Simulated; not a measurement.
InAgO₂ (R-3m, No. 166): band gap by level of theory

No measured value is used here.

```json
[
 {"level (code)": "LDA", "value (eV)": "0.29"},
 {"level (code)": "PBE", "value (eV)": "0.37"},
 {"level (code)": "PBE+SOC", "value (eV)": "0.36 (indirect)"},
 {"level (code)": "PBEsol", "value (eV)": "0.29"},
 {"level (code)": "r²SCAN", "value (eV)": "0.76"},
 {"level (code)": "r²SCAN+SOC", "value (eV)": "0.75 (indirect)"},
 {"level (code)": "B3LYP (VWN-RPA form)", "value (eV)": "(withheld)"},
 {"level (code)": "HSE06", "value (eV)": "1.65"},
 {"level (code)": "HSE06+SOC", "value (eV)": "1.65 (indirect)"},
 {"level (code)": "PBE0", "value (eV)": "(withheld)"},
 {"level (code)": "r²SCAN0", "value (eV)": "(withheld)"},
 {"level (code)": "r²SCANh", "value (eV)": "(withheld)"}
]
```

**Question.** What belongs in the gaps?

**Answer.** 
- B3LYP (VWN-RPA form), value (eV): 2.05
- PBE0, value (eV): 2.35
- r²SCAN0, value (eV): 2.67
- r²SCANh, value (eV): 1.50

Computed values are for a static lattice. Levels without +SOC have no spin–orbit coupling; where heavier elements are present it shifts gaps, mostly down, and can invert bands.  Values are at the measured cell. Cutoffs and k meshes differ between the levels. The program's density-functional and Hartree–Fock values are scalar-relativistic unless marked +SOC, with PAW data made under PBE.
